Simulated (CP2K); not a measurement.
# Si2H4 (SMILES [SiH][SiH3]): USOS-MP2/jorge-DZP-DKH (ZORA, density fitting, minimax 0, ngrids 5, quadrature points 10)

Aim: the vertical ionisation energy of Si2H4 at USOS-MP2/jorge-DZP-DKH (ZORA, density fitting, minimax 0, ngrids 5, quadrature points 10), from 2 runs. 

The results are computed with CP2K 2026.2.

1 further run of the same task is left out (set aside as unsound or not needed).

### 1 The structure to begin with

Si2H4 has 6 atoms, charge 0, and is taken as a triplet. As SMILES, `[SiH][SiH3]`. The shape is that of a GFN2-xTB optimisation.

Bond lengths: Si1–Si2 2.254 Å, Si1–H3 1.473 Å, Si2–H4 1.467 Å, Si2–H5 1.474 Å, Si2–H6 1.474 Å. Angles: Si1–Si2–H4 105.5°, Si1–Si2–H5 115.5°, Si1–Si2–H6 115.4°, Si2–Si1–H3 128.8°, H4–Si2–H5 107.9°, H4–Si2–H6 107.9°, H5–Si2–H6 104.3°.

### 2 A single-point energy at USOS-MP2/jorge-DZP-DKH (ZORA, density fitting, minimax 0, ngrids 5, quadrature points 10)

run.inp

```
&GLOBAL
   PROJECT_NAME run
   RUN_TYPE ENERGY
   PRINT_LEVEL MEDIUM
&END GLOBAL

&FORCE_EVAL
   METHOD Quickstep
   &DFT
      BASIS_SET_FILE_NAME ./jorge_dzp_dkh.basis
      POTENTIAL_FILE_NAME POTENTIAL
      AUTO_BASIS RI_AUX MEDIUM
      SORT_BASIS EXP
      MULTIPLICITY 3
      UKS T
      &QS
         METHOD GAPW
         EPS_DEFAULT 1.0E-10
      &END QS
      &MGRID
         CUTOFF 250
         REL_CUTOFF 60
         NGRIDS 5
      &END MGRID
      &POISSON
         PERIODIC NONE
         POISSON_SOLVER WAVELET
      &END POISSON
      # self-consistent field
      &SCF
         SCF_GUESS ATOMIC
         EPS_SCF 1.0E-06
         MAX_SCF 50
         &OT
            MINIMIZER DIIS
            PRECONDITIONER FULL_ALL
         &END OT
         &OUTER_SCF
            EPS_SCF 1.0E-06
            MAX_SCF 5
         &END OUTER_SCF
      &END SCF
      &XC
         &XC_FUNCTIONAL NONE
         &END XC_FUNCTIONAL
         # exact exchange
         &HF
            FRACTION 1
            &SCREENING
               EPS_SCHWARZ 1.0E-09
            &END SCREENING
            &MEMORY
               MAX_MEMORY 1050
            &END MEMORY
         &END HF
         # correlation from orbitals
         &WF_CORRELATION
            &RI_SOS_MP2
               QUADRATURE_POINTS 10
            &END RI_SOS_MP2
            SCALE_S 1.3
            MEMORY 900
            &INTEGRALS
               ERI_METHOD OS
            &END INTEGRALS
            &LOW_SCALING
            &END LOW_SCALING
         &END WF_CORRELATION
      &END XC
      &RELATIVISTIC
         METHOD ZORA
         ZORA_TYPE MP
         TRANSFORMATION ATOM
         POTENTIAL FULL
      &END RELATIVISTIC
      &PRINT
         &MOMENTS
            PERIODIC F
            REFERENCE COM
            MAX_MOMENT 1
         &END MOMENTS
         &MO_CUBES
            NLUMO 3
            NHOMO -1
            WRITE_CUBE F
         &END MO_CUBES
         &HIRSHFELD OFF
         &END HIRSHFELD
      &END PRINT
   &END DFT
   # structure
   &SUBSYS
      &CELL
         ABC 10.4 10.4 10.4
         PERIODIC NONE
      &END CELL
      &COORD
         Si     5.537020     3.948520     5.477475
         Si     4.914170     6.047670     4.944465
         H      6.642230     3.506580     6.345885
         H      3.757770     5.900470     4.054115
         H      5.929220     6.849730     4.239035
         H      4.505380     6.893420     6.079785
      &END COORD
      &KIND Si
         BASIS_SET jorge-DZP-DKH
         POTENTIAL ALL
      &END KIND
      &KIND H
         BASIS_SET jorge-DZP-DKH
         POTENTIAL ALL
      &END KIND
   &END SUBSYS
&END FORCE_EVAL
```

On the command line:

```bash
$ OMP_NUM_THREADS=1 cp2k.psmp run.inp > run.out
```

What it wrote:

```text
CP2K| version string:                                       CP2K version 2026.2
[...]
 GLOBAL| Method name                                                        CP2K
[...]
 GLOBAL| Run type                                                         ENERGY
[...]
 DFT| Spin unrestricted (spin-polarized) Kohn-Sham calculation               UKS
 DFT| Multiplicity                                                             3
[...]
 DFT| Charge                                                                   0
[...]
 QS| Method:                                                                GAPW
[...]
 QS| Density cutoff [a.u.]:                                                125.0
[...]
 QS| Relative density cutoff [a.u.]:                                        30.0
[...]
                             - Atoms:                                          6
[...]
                             - Spherical basis functions:                     68
[...]
 Number of electrons:                                                         17
[...]
     1 OT DIIS     0.15E+00    3.2     0.21180783      -556.7185064047 -5.57E+02
[...]
    19 OT DIIS     0.15E+00    1.1     0.00000083      -581.5491063635 -1.12E-09
  *** SCF run converged in    19 steps ***
[...]
  Overlap energy of the core charge distribution:               0.00000017554436
  Self energy of the core charge distribution:               -256.96271032493269
  Core Hamiltonian energy:                                   -323.51651201485373
  Hartree energy:                                              63.27508705770752
  Exchange-correlation energy:                                  0.00000000000000
  Hartree-Fock Exchange energy:                               -42.25881995656229
[...]
                     Mulliken Population Analysis
 #  Atom  Element  Kind  Atomic population (alpha,beta) Net charge  Spin moment
       1     Si       1         7.980020     6.009352     0.010628     1.970667
       2     Si       1         6.809674     6.813909     0.376417    -0.004236
       3     H        2         0.518971     0.543218    -0.062189    -0.024246
       4     H        2         0.548606     0.560129    -0.108735    -0.011523
       5     H        2         0.571351     0.536691    -0.108042     0.034660
       6     H        2         0.571378     0.536701    -0.108080     0.034677
 # Total charge and spin       17.000000    15.000000     0.000000     2.000000
[...]
  Dipole moment [Debye]
    X=  0.6426192E-01 Y= -0.1546717E+00 Z=  0.5187366E-01  Total=      0.1753391
[...]
 WARNING : did not converge in ot_eigensolver
 number of iterations          299  exceeded maximum
 current gradient / target gradient   1.4083710268101558E-002  /    1.0000000000000001E-005
[...]
 WARNING : did not converge in ot_eigensolver
 number of iterations          299  exceeded maximum
 current gradient / target gradient   5.7704736720923678E-003  /    1.0000000000000001E-005
[...]
 HOMO - LUMO gap [eV] :   12.696977
[...]
 ENERGY| Total FORCE_EVAL ( QS ) energy [hartree]           -581.887403372067524
[...]
```

Run time: 93 s. Hardware: 1 thread of Arm Neoverse N1, shared host; peak memory 0.59 GiB.

### 3 The doublet cation, same level

molecule.inp

```
&GLOBAL
  PROJECT molecule
  RUN_TYPE ENERGY
  PRINT_LEVEL MEDIUM
&END GLOBAL

&FORCE_EVAL
  METHOD QS
  &DFT
    BASIS_SET_FILE_NAME ./jorge_dzp_dkh.basis
    POTENTIAL_FILE_NAME POTENTIAL
    AUTO_BASIS RI_AUX MEDIUM
    SORT_BASIS EXP
    CHARGE 1
    MULTIPLICITY 2
    LSD T
    &QS
      METHOD GAPW
      EPS_DEFAULT 1.0E-10
    &END QS
    &MGRID
      CUTOFF 250
      REL_CUTOFF 60
      NGRIDS 5
    &END MGRID
    ! cluster boundary conditions
    &POISSON
      PERIODIC NONE
      POISSON_SOLVER WAVELET
    &END POISSON
    &SCF
      SCF_GUESS ATOMIC
      EPS_SCF 1.0E-06
      MAX_SCF 150
      ADDED_MOS 10
      &DIAGONALIZATION
        ALGORITHM STANDARD
      &END DIAGONALIZATION
      &MIXING
        METHOD DIRECT_P_MIXING
        ALPHA 0.4
      &END MIXING
    &END SCF
    &XC
      &XC_FUNCTIONAL NONE
      &END XC_FUNCTIONAL
      ! exact exchange
      &HF
        FRACTION 1
        &SCREENING
          EPS_SCHWARZ 1.0E-09
        &END SCREENING
        &MEMORY
          MAX_MEMORY 1050
        &END MEMORY
      &END HF
      &WF_CORRELATION
        &RI_SOS_MP2
          QUADRATURE_POINTS 10
        &END RI_SOS_MP2
        SCALE_S 1.3
        MEMORY 900
        &INTEGRALS
          ERI_METHOD OS
        &END INTEGRALS
        &LOW_SCALING
        &END LOW_SCALING
      &END WF_CORRELATION
    &END XC
    &RELATIVISTIC
      METHOD ZORA
      ZORA_TYPE MP
      TRANSFORMATION ATOM
      POTENTIAL FULL
    &END RELATIVISTIC
    ! extra output
    &PRINT
      &MOMENTS
        PERIODIC F
        REFERENCE COM
        MAX_MOMENT 1
      &END MOMENTS
      &MO ON
        ENERGIES T
        OCCUPATION_NUMBERS T
        NDIGITS 6
        &EACH
          QS_SCF 0
        &END EACH
        ADD_LAST NUMERIC
      &END MO
      &HIRSHFELD OFF
      &END HIRSHFELD
    &END PRINT
  &END DFT
  ! structure
  &SUBSYS
    &CELL
      ABC 10.4 10.4 10.4
      PERIODIC NONE
    &END CELL
    &COORD
      Si     5.537020     3.948520     5.477475
      Si     4.914170     6.047670     4.944465
      H      6.642230     3.506580     6.345885
      H      3.757770     5.900470     4.054115
      H      5.929220     6.849730     4.239035
      H      4.505380     6.893420     6.079785
    &END COORD
    &KIND Si
      BASIS_SET jorge-DZP-DKH
      POTENTIAL ALL
    &END KIND
    &KIND H
      BASIS_SET jorge-DZP-DKH
      POTENTIAL ALL
    &END KIND
  &END SUBSYS
&END FORCE_EVAL
```

On the command line:

```bash
$ OMP_NUM_THREADS=1 cp2k.psmp molecule.inp > molecule.out
```

What it wrote:

```text
CP2K| version string:                                       CP2K version 2026.2
[...]
 GLOBAL| Method name                                                        CP2K
[...]
 GLOBAL| Run type                                                         ENERGY
[...]
 DFT| Spin unrestricted (spin-polarized) Kohn-Sham calculation               UKS
 DFT| Multiplicity                                                             2
[...]
 DFT| Charge                                                                   1
[...]
 QS| Method:                                                                GAPW
[...]
 QS| Density cutoff [a.u.]:                                                125.0
[...]
 QS| Relative density cutoff [a.u.]:                                        30.0
[...]
                             - Atoms:                                          6
[...]
                             - Spherical basis functions:                     68
[...]
 Number of electrons:                                                         16
[...]
     1 P_Mix/Diag. 0.40E+00    3.2     0.22564113      -570.0936526898 -5.70E+02
[...]
    16 DIIS/Diag.  0.12E-05    1.0     0.00000097      -581.2708082877 -4.95E-11
  *** SCF run converged in    16 steps ***
[...]
  Overlap energy of the core charge distribution:               0.00000017554436
  Self energy of the core charge distribution:               -256.96271032493269
  Core Hamiltonian energy:                                   -323.75535227776004
  Hartree energy:                                              63.55552788304156
  Exchange-correlation energy:                                  0.00000000000000
  Hartree-Fock Exchange energy:                               -42.00658704678813
[...]
  Ideal and single determinant S**2 :                    0.750000       0.757631
[...]
                     Mulliken Population Analysis
 #  Atom  Element  Kind  Atomic population (alpha,beta) Net charge  Spin moment
       1     Si       1         7.109560     6.237577     0.652864     0.871983
       2     Si       1         6.885805     6.826246     0.287949     0.059559
       3     H        2         0.488968     0.453680     0.057352     0.035288
       4     H        2         0.502311     0.511543    -0.013854    -0.009232
       5     H        2         0.506625     0.485484     0.007891     0.021141
       6     H        2         0.506731     0.485470     0.007800     0.021261
 # Total charge and spin       16.000000    15.000000     1.000000     1.000000
[...]
  Dipole moment [Debye]
    X=  0.1138834E+01 Y= -0.2835964E+01 Z=  0.9487232E+00  Total=      3.1999550
[...]
 ENERGY| Total FORCE_EVAL ( QS ) energy [hartree]           -581.604647232062462
[...]
```

Wall time 32 s (1 thread of Arm Neoverse N1, shared host); peak memory 0.58 GiB.

### 4 Outcome

Level: USOS-MP2/jorge-DZP-DKH (ZORA, density fitting, minimax 0, ngrids 5, quadrature points 10).

```
                                                                  quantity          value
                                               triplet Si2H4: total energy  -581.88740 Eh
    triplet Si2H4: dipole moment (of the density that the program reports)         0.18 D
 triplet Si2H4: HOMO energy (Hartree–Fock orbitals) (highest over α and β)       -8.40 eV
  triplet Si2H4: LUMO energy (Hartree–Fock orbitals) (lowest over α and β)        0.86 eV
                                         triplet Si2H4: correlation energy     -338.3 mEh
                          triplet Si2H4: ⟨S²⟩ of the reference determinant          2.013
                                              doublet cation: total energy  -581.60465 Eh
doublet cation: HOMO energy (Hartree–Fock orbitals) (highest over α and β)      -16.33 eV
 doublet cation: LUMO energy (Hartree–Fock orbitals) (lowest over α and β)       -6.78 eV
                                        doublet cation: correlation energy     -333.8 mEh
                         doublet cation: ⟨S²⟩ of the reference determinant          0.758
                        vertical ionisation energy (to the doublet cation)       7.694 eV
```

What this shows: Removing an electron at fixed nuclei costs 7.69 eV (177 kcal/mol).
